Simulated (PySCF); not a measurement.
# Where the electron goes

1-methylpyrrole, C5H7N.
Structure used (GFN2-xTB), in Å, numbered top down from 1:
```xyz
13
C5H7N angstrom
C      1.8465    0.0166    0.2412
N      0.4215    0.0053    0.0766
C     -0.3600   -1.1044    0.0235
C     -1.6555   -0.7180   -0.1878
C     -1.6574    0.6869   -0.2706
C     -0.3629    1.0989   -0.1065
H      2.1556    0.9414    0.7287
H      2.3566   -0.0552   -0.7251
H      2.1553   -0.8269    0.8589
H      0.0595   -2.0845    0.1430
H     -2.5073   -1.3639   -0.2692
H     -2.5106    1.3167   -0.4279
H      0.0541    2.0875   -0.1027
```

Theory: TDDFT PBE0/def2-SVPD, vertical, gas phase, core orbitals frozen in the response in PySCF.

Kohn–Sham orbitals with the atoms that hold most of them (Löwdin shares over 4%, at most four atoms; ? is withheld):

```
orbital  ε (eV)                             atoms
 LUMO+2    1.64  C5 16%, C4 16%, H12 12%, H11 12%
 LUMO+1    0.93    C3 18%, C6 18%, N2 18%, C4 10%
   LUMO    0.74    C1 35%, H7 11%, H9 11%, H8 10%
   HOMO   -6.06                                 ?
 HOMO-1   -6.74                                 ?
 HOMO-2  -10.45    C4 29%, C5 29%, C6 11%, C3 10%
 HOMO-3  -10.56    C5 18%, C4 18%, C3 11%, C6 10%
```

**Question.** Which atoms hold the HOMO, and with what shares?

**Answer.** C3 (bonded to C, N and H) 27%; C6 (bonded to C, N and H) 27%; C5 (bonded to 2 C and H) 14%; C4 (bonded to 2 C and H) 14%.

**Question.** Which atoms hold the HOMO-1, and with what shares?

**Answer.** N2 (bonded to 3 C) 27%; C4 (bonded to 2 C and H) 24%; C5 (bonded to 2 C and H) 24%; C3 (bonded to C, N and H) 5%. By element: carbon 54% or more, nitrogen 27%.

**Question.** The HOMO–LUMO gap is 6.80 eV. Where does the response calculation put the lowest singlet, and from which orbitals?

**Answer.** S1 is at 5.75 eV (f = 0.0000), 1.06 eV below the gap, made of HOMO→LUMO (97%). Without the coupling terms of the response equations the lowest excitation would equal the gap.

**Question.** One configuration dominates each of S1, S2 and S3. Which, and how do the shares of the two leading atoms of either orbital change from the occupied to the empty one?

**Answer.** 
- S1 (5.75 eV, f 0.0000), HOMO→LUMO (97%): C3 27% → at most 11%, C6 27% → at most 11%, C1 at most 15% → 35%, H7 at most 15% → 11%
- S2 (6.33 eV, f 0.130), HOMO→LUMO+1 (95%): C3 27% → 18%, C6 27% → 18%
- S3 (6.43 eV, f 0.021), HOMO-1→LUMO (97%): N2 27% → at most 11%, C4 24% → at most 11%, C1 at most 6% → 35%, H7 at most 6% → 11%

The TDDFT PBE0/def2-SVPD run behind this (13 atoms in its input) took 18 s (wall time) on one thread (processor not recorded).
